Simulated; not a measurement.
Born–Oppenheimer molecular dynamics of C3H4N2 + ClH (11 atoms, charge 0, multiplicity 1). It starts from a relaxed structure.

These are results of RKS PBE0-D4/6-31G*, not measurements.

* ensemble: NVT, Langevin thermostat
* time step: 0.5 fs
* steps asked: 500
* set temperature: 200 K
* friction: 0.5 /fs
* seed: 823723

Frames 2.5 fs apart, positions in Å, forces in eV/Å.

Velocities at 180.0 fs (Å/ps):

```
Cl 2.61 2.04 4.89
H -9.34 -22.52 13.02
C -0.33 -5.49 -0.95
C -3.17 -0.35 0.72
N -0.12 -7.24 -2.31
C 4.52 -3.17 0.87
N -5.52 6.82 -1.19
H -10.65 -27.57 -18.73
H 16.26 -8.72 -0.44
H -29.30 7.27 6.50
H -2.39 -12.68 8.04
```

```xyz
11
Properties=species:S:1:pos:R:3:forces:R:3 time_fs=180.0 energy_less_start_eV=0.161 T=276
Cl -0.134 -0.829 -3.542 -0.05 -0.05 -0.04
H -0.164 -0.559 -2.185 0.14 0.08 -0.14
C -0.887 -0.623 0.279 -1.12 -1.74 0.62
C -0.533 -0.134 1.497 0.40 0.72 -0.48
N 0.508 0.706 1.204 1.04 0.96 0.66
C 0.737 0.638 -0.111 1.00 0.77 -0.19
N -0.078 -0.181 -0.697 -0.33 -0.09 -0.70
H -1.611 -1.403 0.108 -0.27 0.07 -0.20
H -0.944 -0.209 2.467 -0.34 -0.23 0.81
H 1.103 1.304 1.792 -0.80 -0.62 0.01
H 1.505 1.222 -0.574 0.32 0.13 -0.34
11
Properties=species:S:1:pos:R:3:forces:R:3 time_fs=182.5 energy_less_start_eV=0.151 T=178
Cl -0.130 -0.829 -3.538 -0.05 -0.15 -0.34
H -0.173 -0.604 -2.194 0.16 0.24 0.10
C -0.887 -0.643 0.281 -1.12 -1.43 -0.01
C -0.530 -0.136 1.489 -0.02 0.47 0.71
N 0.512 0.697 1.194 1.06 1.01 0.89
C 0.746 0.637 -0.106 -0.02 -0.11 -1.03
N -0.089 -0.171 -0.699 -0.07 -0.22 -0.35
H -1.631 -1.407 0.065 0.04 0.32 0.09
H -0.915 -0.209 2.494 -0.08 -0.20 -0.06
H 1.094 1.313 1.759 -0.62 -0.47 0.41
H 1.513 1.177 -0.593 0.72 0.54 -0.42
11
Properties=species:S:1:pos:R:3:forces:R:3 time_fs=185.0 energy_less_start_eV=0.156 T=252
Cl -0.121 -0.828 -3.538 -0.02 -0.18 -0.54
H -0.156 -0.601 -2.206 0.09 0.25 0.29
C -0.888 -0.655 0.288 -1.46 -1.54 -0.28
C -0.524 -0.142 1.488 -0.05 0.57 1.84
N 0.531 0.693 1.194 0.31 0.40 0.73
C 0.748 0.635 -0.109 -0.18 -0.30 -1.01
N -0.101 -0.168 -0.697 0.11 -0.24 -0.30
H -1.655 -1.424 0.067 0.53 0.77 0.24
H -0.907 -0.221 2.527 0.28 -0.10 -1.06
H 1.095 1.305 1.765 -0.34 -0.23 0.55
H 1.537 1.136 -0.600 0.72 0.62 -0.46
11
Properties=species:S:1:pos:R:3:forces:R:3 time_fs=187.5 energy_less_start_eV=0.159 T=227
Cl -0.123 -0.831 -3.532 -0.06 -0.12 -0.24
H -0.197 -0.589 -2.187 0.20 0.21 0.07
C -0.885 -0.655 0.291 -1.33 -1.47 -0.28
C -0.522 -0.151 1.479 0.64 1.31 1.93
N 0.536 0.702 1.181 -0.35 -0.19 1.39
C 0.752 0.628 -0.112 1.39 0.92 -2.14
N -0.106 -0.164 -0.685 0.15 -0.46 -1.15
H -1.617 -1.428 0.081 -0.10 0.26 0.03
H -0.891 -0.183 2.505 0.01 -0.31 -0.49
H 1.077 1.269 1.805 0.01 0.07 0.41
H 1.561 1.146 -0.654 -0.56 -0.22 0.47
11
Properties=species:S:1:pos:R:3:forces:R:3 time_fs=190.0 energy_less_start_eV=0.210 T=104
Cl -0.132 -0.830 -3.528 -0.14 -0.04 0.11
H -0.247 -0.573 -2.161 0.36 0.15 -0.21
C -0.876 -0.656 0.285 -1.97 -1.86 0.78
C -0.522 -0.157 1.484 1.31 1.54 0.40
N 0.544 0.701 1.175 -0.70 -0.30 2.27
C 0.764 0.634 -0.111 0.79 0.34 -2.53
N -0.110 -0.171 -0.677 0.94 0.14 -1.70
H -1.620 -1.438 0.104 0.13 0.48 -0.10
H -0.898 -0.176 2.482 -0.27 -0.33 0.43
H 1.056 1.258 1.843 0.04 0.01 0.01
H 1.564 1.133 -0.678 -0.49 -0.13 0.54
11
Properties=species:S:1:pos:R:3:forces:R:3 time_fs=192.5 energy_less_start_eV=0.194 T=254
Cl -0.129 -0.834 -3.525 -0.07 -0.04 -0.12
H -0.213 -0.533 -2.180 0.21 0.06 0.03
C -0.885 -0.657 0.292 -1.46 -1.31 0.98
C -0.525 -0.153 1.493 1.22 1.39 0.59
N 0.548 0.702 1.165 -0.99 -0.50 2.94
C 0.778 0.632 -0.116 -0.40 -0.14 -2.15
N -0.119 -0.161 -0.676 0.97 -0.01 -1.56
H -1.637 -1.434 0.159 0.08 0.36 -0.41
H -0.882 -0.232 2.522 0.11 -0.09 -0.48
H 1.026 1.263 1.846 0.31 0.17 0.06
H 1.550 1.152 -0.663 0.03 0.11 0.10
11
Properties=species:S:1:pos:R:3:forces:R:3 time_fs=195.0 energy_less_start_eV=0.225 T=151
Cl -0.125 -0.840 -3.523 -0.02 -0.09 -0.36
H -0.166 -0.528 -2.194 0.07 0.08 0.23
C -0.884 -0.663 0.292 0.03 0.49 1.44
C -0.532 -0.146 1.512 1.40 1.00 -0.49
N 0.546 0.701 1.166 -1.36 -1.20 1.78
C 0.792 0.630 -0.124 -1.08 -0.22 -1.00
N -0.116 -0.144 -0.682 0.60 -0.56 -1.13
H -1.629 -1.389 0.143 -0.93 -0.76 -0.59
H -0.826 -0.270 2.562 0.02 0.02 -0.75
H 0.992 1.274 1.821 0.98 0.93 0.99
H 1.563 1.148 -0.654 0.29 0.31 -0.12
11
Properties=species:S:1:pos:R:3:forces:R:3 time_fs=197.5 energy_less_start_eV=0.161 T=294
Cl -0.122 -0.840 -3.523 0.00 -0.10 -0.29
H -0.139 -0.549 -2.187 0.01 0.13 0.18
C -0.884 -0.662 0.293 -0.51 0.04 1.35
C -0.520 -0.132 1.519 0.78 0.35 -1.28
N 0.538 0.697 1.181 0.10 -0.09 1.03
C 0.796 0.632 -0.123 -1.74 -0.53 -0.10
N -0.113 -0.135 -0.676 0.38 -0.88 -1.18
H -1.646 -1.402 0.098 -0.09 0.06 -0.16
H -0.800 -0.254 2.550 -0.26 -0.11 0.02
H 1.015 1.305 1.803 0.45 0.37 0.71
H 1.540 1.131 -0.674 0.88 0.75 -0.29
11
Properties=species:S:1:pos:R:3:forces:R:3 time_fs=200.0 energy_less_start_eV=0.177 T=298
Cl -0.121 -0.840 -3.534 0.01 -0.07 -0.10
H -0.126 -0.566 -2.189 -0.02 0.16 0.08
C -0.903 -0.662 0.308 -0.04 0.21 0.62
C -0.513 -0.120 1.527 0.06 -0.33 -1.12
N 0.538 0.692 1.194 1.48 1.25 0.97
C 0.782 0.641 -0.119 -0.79 -0.23 -0.50
N -0.110 -0.132 -0.665 -0.55 -1.33 -1.10
H -1.669 -1.404 0.050 0.31 0.47 0.32
H -0.771 -0.272 2.558 -0.31 -0.05 0.12
H 1.076 1.325 1.783 -0.41 -0.49 0.26
H 1.544 1.113 -0.717 0.25 0.42 0.43
11
Properties=species:S:1:pos:R:3:forces:R:3 time_fs=202.5 energy_less_start_eV=0.277 T=147
Cl -0.116 -0.843 -3.539 0.00 -0.12 -0.21
H -0.134 -0.594 -2.202 0.03 0.24 0.17
C -0.917 -0.669 0.319 0.62 0.74 0.11
C -0.506 -0.115 1.533 -0.56 -0.82 -0.92
N 0.536 0.687 1.206 1.76 1.41 0.28
C 0.774 0.648 -0.115 0.78 0.53 -1.18
N -0.103 -0.125 -0.665 -1.36 -1.84 -0.69
H -1.690 -1.401 0.032 0.47 0.58 0.50
H -0.756 -0.247 2.571 -0.35 -0.10 0.01
H 1.077 1.317 1.783 -0.29 -0.31 0.50
H 1.594 1.122 -0.738 -1.10 -0.32 1.42
11
Properties=species:S:1:pos:R:3:forces:R:3 time_fs=205.0 energy_less_start_eV=0.330 T=177
Cl -0.112 -0.851 -3.535 0.01 -0.19 -0.52
H -0.110 -0.612 -2.212 0.00 0.30 0.41
C -0.930 -0.670 0.332 2.37 2.03 -0.27
C -0.503 -0.114 1.534 -0.49 -0.67 -1.28
N 0.535 0.697 1.201 1.74 1.34 0.78
C 0.782 0.647 -0.108 0.54 0.29 -1.85
N -0.093 -0.125 -0.674 -1.59 -1.86 0.24
H -1.658 -1.383 0.034 -0.64 -0.41 0.21
H -0.745 -0.224 2.567 -0.48 -0.19 0.44
H 1.095 1.298 1.795 -0.37 -0.34 0.38
H 1.600 1.119 -0.737 -1.08 -0.30 1.48
11
Properties=species:S:1:pos:R:3:forces:R:3 time_fs=207.5 energy_less_start_eV=0.315 T=233
Cl -0.113 -0.852 -3.540 0.04 -0.24 -0.83
H -0.052 -0.625 -2.231 -0.13 0.31 0.68
C -0.934 -0.668 0.346 3.06 2.48 -0.52
C -0.499 -0.104 1.538 -0.54 -0.66 -2.04
N 0.529 0.710 1.201 1.41 0.84 -0.23
C 0.794 0.661 -0.119 -1.46 -0.98 -0.99
N -0.096 -0.136 -0.679 -0.81 -1.11 0.96
H -1.669 -1.365 0.076 -1.02 -0.82 -0.01
H -0.790 -0.197 2.542 -0.51 -0.18 1.16
H 1.068 1.290 1.798 0.26 0.33 0.94
H 1.567 1.153 -0.728 -0.31 0.01 0.90
```

Of the whole run (250 fs, mean temperature of the second half 195 K): A run of 0.25 ps of so small a system gives no equilibrium averages. The friction is so strong that the motion is overdamped, so the time scale means little.

Time of the run: 43 min on 2 threads of Arm Neoverse N1 (shared host), peak memory 0.23 GiB.
